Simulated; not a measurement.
ClF, closed-shell singlet (the spin of the measured ground state), most abundant isotopes (18.9984 and 34.9689 u). Constants from fifth-degree fits in 1/R to seven points on the lowest solution found; no spin–orbit coupling, no relativity up to Kr; ω_e x_e and α_e move by some per cent with the fit.

Frozen-core correlation.

Programs: an electronic-structure code (Gaussian basis) for Hartree–Fock, density functionals and correlated methods.

Total energies (hartree; each atom in its lowest state at that level) and vibrational constants (cm⁻¹):

| level | E(ClF) at r_e | E(F) | E(Cl) | ω_e | ω_e x_e |
|---|---|---|---|---|---|
| PBE/def2-TZVPP | -559.741953 | -99.669123 | -459.958430 | 761 | 3.8 |
| B3LYP/def2-TZVPP | -560.032842 | -99.770147 | -460.167005 | 783 | 3.6 |
| wB97M-V/def2-TZVPP | -559.971046 | -99.745271 | -460.125172 | 825 | 3.5 |
| CCSD(T)/def2-QZVPP | -559.442065 | -99.651180 | -459.695345 | 785 | 4.9 |

Work out D_e and D₀ in eV.


D_e = E(F) + E(Cl) − E(molecule), times 27.2114 eV; D₀ = D_e − (ω_e/2 − ω_e x_e/4)/8065.54.
- PBE/def2-TZVPP: D_e = 3.113, zero point 0.047, D₀ = 3.066 eV
- B3LYP/def2-TZVPP: D_e = 2.604, zero point 0.048, D₀ = 2.555 eV
- wB97M-V/def2-TZVPP: D_e = 2.738, zero point 0.051, D₀ = 2.687 eV
- CCSD(T)/def2-QZVPP: D_e = 2.600, zero point 0.048, D₀ = 2.551 eV
No counterpoise correction is made.

The program is an electronic-structure code.
